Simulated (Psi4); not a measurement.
# S2F2 (SMILES FSSF): SCAN/6-311+G(d,p) (Coulomb fitting set, sweep point 1)

Aim: the vertical singlet–triplet gap of S2F2 at SCAN/6-311+G** (Coulomb fitting set, sweep point 1), from 2 runs. 

The results are computed with Psi4 1.11.

4 further runs of the same task are left out: 4 that didn't finish.

### 1 The molecule

The species is S2F2 (4 atoms), meant as a singlet with charge 0. As SMILES, `FSSF`. Geometry: relaxed at PBE0-D4/def2-TZVP.

Bond lengths: F1–S2 1.631 Å, S2–S3 1.890 Å, S3–F4 1.631 Å. Angles: F1–S2–S3 108.6°, S2–S3–F4 108.6°.

### 2 The energy at SCAN/6-311+G(d,p) (Coulomb fitting set, sweep point 1)

job.in

```
memory 1600 MB

molecule mol {
  0 1
  F     -1.783750    -0.199930    -0.621590
  S     -0.467670     0.764150    -0.632370
  S      1.044990    -0.276390    -0.184720
  F      1.206410    -0.287820     1.438680
  symmetry c1
}

set {
  basis                6-311+G**
  puream               true
  scf_type             df
  dft_radial_points    99
  dft_spherical_points 590
  df_basis_scf         def2-universal-jfit
}

energy("scan")
```

Launch:

```bash
$ psi4 -n 1 job.in job.out
```

job.out:

```text
[...]
  Running in c1 symmetry.
[...]
  Nuclear repulsion =  230.128319113788450
[...]
  Multiplicity = 1
[...]
  Nalpha       = 25
  Nbeta        = 25
[...]
    Number of basis functions: 104
[...]
   @DF-RKS iter   1:  -996.02661882234008    4.35305e-02   6.13265e-03 ADIIS/DIIS
[...]
   @DF-RKS iter   8:  -996.11263890270368   -4.64479e-08   7.11129e-07 DIIS
[...]
    Orbital Energies [Eh]
    ---------------------
    Doubly Occupied:
       1A    -88.639017     2A    -88.639003     3A    -24.514663
       4A    -24.514639     5A     -7.972973     6A     -7.972819
       7A     -5.922874     8A     -5.922640     9A     -5.914872
      10A     -5.914217    11A     -5.907561    12A     -5.907549
      13A     -1.198767    14A     -1.194470    15A     -0.840139
      16A     -0.647665    17A     -0.529865    18A     -0.473003
      19A     -0.463679    20A     -0.431725    21A     -0.430467
      22A     -0.409283    23A     -0.341861    24A     -0.289863
      25A     -0.282712
[...]
  @DF-RKS Final Energy:  -996.11263890270368
   => Energetics <=
    Nuclear Repulsion Energy =            230.1283191137884501
    One-Electron Energy =               -1835.8534125245678297
    Two-Electron Energy =                 682.0066971631138131
    DFT Exchange-Correlation Energy =     -72.3942426550380134
    Empirical Dispersion Energy =           0.0000000000000000
    VV10 Nonlocal Energy =                  0.0000000000000000
    Total Energy =                       -996.1126389027036794
[...]
 Multipole Moments:
 ------------------------------------------------------------------------------------
     Multipole            Electronic (a.u.)      Nuclear  (a.u.)        Total (a.u.)
 ------------------------------------------------------------------------------------
 L = 1.  Multiply by 2.5417464519 to convert [e a0] to [Debye]
 Dipole X            :         -0.3463825            0.6946095            0.3482270
 Dipole Y            :         -0.2928954            0.5868381            0.2939427
 Dipole Z            :          0.4906328           -0.9830746           -0.4924417
 Magnitude           :                                                    0.6709421
[...]
```

Run time: 19 s. Hardware: 1 thread of Intel Xeon at 2.70GHz, shared host; peak memory 0.82 GiB.

### 3 The triplet, same level

job.in

```
memory 1.6 GB

molecule m {
  0 3
  F     -1.783750    -0.199930    -0.621590
  S     -0.467670     0.764150    -0.632370
  S      1.044990    -0.276390    -0.184720
  F      1.206410    -0.287820     1.438680
  units angstrom
  symmetry c1
}

set {
  reference            uks
  puream               true
  scf_type             df
  dft_radial_points    99
  dft_spherical_points 590
  df_basis_scf         def2-universal-jfit
  maxiter              100
}

E, wfn = energy("scan/6-311+G**", return_wfn=True)
```

Launch:

```bash
$ psi4 -i job.in -o job.out -n 1
```

job.out:

```text
[...]
  Running in c1 symmetry.
[...]
  Nuclear repulsion =  230.128319113788450
[...]
  Multiplicity = 3
[...]
  Nalpha       = 26
  Nbeta        = 24
[...]
    Number of basis functions: 104
[...]
   @DF-UKS iter   1:  -995.86974976035594    2.00400e-01   6.24241e-03 ADIIS/DIIS
[...]
   @DF-UKS iter  11:  -995.96299898966583   -2.33752e-07   9.33530e-07 DIIS
[...]
   @S^2 Observed:                2.010366579E+00
[...]
    Orbital Energies [Eh]
    ---------------------
    Alpha Occupied:
       1A    -88.642775     2A    -88.642770     3A    -24.514970
       4A    -24.514957     5A     -7.975852     6A     -7.975703
       7A     -5.924852     8A     -5.924493     9A     -5.917589
      10A     -5.917315    11A     -5.915842    12A     -5.915583
      13A     -1.206946    14A     -1.202409    15A     -0.859625
      16A     -0.666971    17A     -0.542341    18A     -0.487181
      19A     -0.475387    20A     -0.447798    21A     -0.442203
      22A     -0.417457    23A     -0.352452    24A     -0.317108
      25A     -0.307208    26A     -0.135707
    Alpha Virtual:
[...]
  @DF-UKS Final Energy:  -995.96299898966583
   => Energetics <=
    Nuclear Repulsion Energy =            230.1283191137884501
    One-Electron Energy =               -1835.6243441409446859
    Two-Electron Energy =                 681.9383095999717170
    DFT Exchange-Correlation Energy =     -72.4052835624812872
    Empirical Dispersion Energy =           0.0000000000000000
    VV10 Nonlocal Energy =                  0.0000000000000000
    Total Energy =                       -995.9629989896658344
[...]
 Multipole Moments:
 ------------------------------------------------------------------------------------
     Multipole            Electronic (a.u.)      Nuclear  (a.u.)        Total (a.u.)
 ------------------------------------------------------------------------------------
 L = 1.  Multiply by 2.5417464519 to convert [e a0] to [Debye]
 Dipole X            :         -0.4191203            0.6946095            0.2754891
 Dipole Y            :         -0.3540820            0.5868381            0.2327561
 Dipole Z            :          0.5931984           -0.9830746           -0.3898762
 Magnitude           :                                                    0.5311056
[...]
```

Run time: 32 s. Hardware: 1 thread of Intel Xeon at 2.70GHz, shared host; peak memory 0.82 GiB.

### 4 Outcome

Level: SCAN/6-311+G** (Coulomb fitting set, sweep point 1).

| quantity | value |
| --- | --- |
| singlet: total energy | -996.11264 Eh |
| singlet: dipole moment | 1.71 D |
| singlet: HOMO energy | -7.69 eV |
| singlet: LUMO energy | -2.72 eV |
| singlet: HOMO–LUMO gap | 4.97 eV |
| triplet: total energy | -995.96300 Eh |
| triplet: dipole moment | 1.35 D |
| triplet: HOMO energy (highest over α and β) | -3.69 eV |
| triplet: ⟨S²⟩ | 2.010 |
| vertical energy of the triplet above the singlet | 4.072 eV |

**Reading.** At this shape the triplet lies 4.07 eV (393 kJ/mol) above the singlet.
